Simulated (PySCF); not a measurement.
# CH3F (fluoromethane): PBE/STO-3G

Aim: the vertical ionisation energy of CH3F (fluoromethane) at PBE/STO-3G, from 2 runs. Input form: a Python script.

Program for the calculation: PySCF 2.14.0.

8 further runs of the same task are left out: 8 set aside as unsound or not needed.

### 1 Starting point

The species is CH3F (5 atoms), meant as a singlet with charge 0. As SMILES, `CF`. The shape is that of a PBE0-D4/def2-TZVP optimisation.

Bond lengths: C1–F2 1.376 Å, C1–H3 1.092 Å, C1–H4 1.092 Å, C1–H5 1.092 Å. Angles: F2–C1–H3 109.1°, F2–C1–H4 109.1°, F2–C1–H5 109.1°, H3–C1–H4 109.9°, H3–C1–H5 109.9°, H4–C1–H5 109.9°.

### 2 A single-point energy at PBE/STO-3G

run.py reads:

```python
from pyscf import gto, dft

molecule = gto.M(
    atom='''
C   -0.050700   0.032900   0.007800
F    1.094100  -0.710500  -0.168600
H   -0.918700  -0.626900  -0.058000
H   -0.104800   0.796000  -0.772000
H   -0.019800   0.508500   0.990700
''',
    max_memory=1860,
    basis='sto-3g',
    charge=0,
    spin=0,
    verbose=3,
)

calc0 = dft.RKS(molecule, xc='pbe')
calc0.conv_tol = 1e-10
calc0.grids.level = 5
calc0.kernel()
if not calc0.converged:
    calc0 = calc0.newton().run(calc0.mo_coeff, calc0.mo_occ)

etot = calc0.e_tot
print('Final energy', etot)
```

Run with:

```sh
OMP_NUM_THREADS=1 python run.py
```

The log of the run:

```text
converged SCF energy = -137.6409155945
Final energy -137.64091559449952
```

Run time: 1.6 s. Hardware: 1 thread of Intel Xeon Platinum 8488C (Sapphire Rapids), shared host; peak memory 0.17 GiB.

### 3 The doublet cation at the same level

job.py reads:

```python
from pyscf import gto, dft

system = gto.M(
    atom=[
    ('C', (-0.050700, 0.032900, 0.007800)),
    ('F', (1.094100, -0.710500, -0.168600)),
    ('H', (-0.918700, -0.626900, -0.058000)),
    ('H', (-0.104800, 0.796000, -0.772000)),
    ('H', (-0.019800, 0.508500, 0.990700)),
],
    spin=1,
    basis='sto-3g',
    max_memory=1860,
    charge=1,
    verbose=3,
)

mf = dft.UKS(system)
mf.xc = 'pbe'
mf.conv_tol = 1e-10
mf.grids.level = 5
mf.kernel()
if not mf.converged:
    mf = mf.newton().run(mf.mo_coeff, mf.mo_occ)

e_final = mf.e_tot
print('E(%s) = %.9f' % ('PBE', e_final))
```

Run with:

```sh
OMP_NUM_THREADS=1 python job.py
```

The log of the run:

```text
WARN: HOMO -0.600211605434324 >= LUMO -0.599517879243078

WARN: HOMO -0.588538324716065 >= LUMO -0.58799331344948

WARN: HOMO -0.591120864730507 >= LUMO -0.590376181067304

converged SCF energy = -137.280386521629  <S^2> = 0.75085837  2S+1 = 2.0008582
E(PBE) = -137.280386522
```

Wall time 4.2 s (1 thread of Intel Xeon Platinum 8488C (Sapphire Rapids), shared host); peak memory 0.18 GiB.

### 4 What came out

Level: PBE/STO-3G.

| quantity | value |
| --- | --- |
| singlet CH3F: total energy | -137.64092 Eh |
| singlet CH3F: dipole moment | 0.79 D |
| singlet CH3F: HOMO energy | -2.85 eV |
| singlet CH3F: LUMO energy | 7.60 eV |
| singlet CH3F: HOMO–LUMO gap | 10.45 eV |
| doublet cation: total energy | -137.28039 Eh |
| doublet cation: HOMO energy (highest over α and β) | -16.18 eV |
| doublet cation: LUMO energy (lowest over α and β) | -16.11 eV |
| doublet cation: ⟨S²⟩ | 0.751 |
| vertical ionisation energy (to the doublet cation) | 9.810 eV |

**Reading.** Removing an electron at fixed nuclei costs 9.81 eV (947 kJ/mol). The negative HOMO energy of the first species, 2.85 eV, lies 6.96 eV below that difference. In a minimal basis such a difference can be off by several eV, whatever the method.
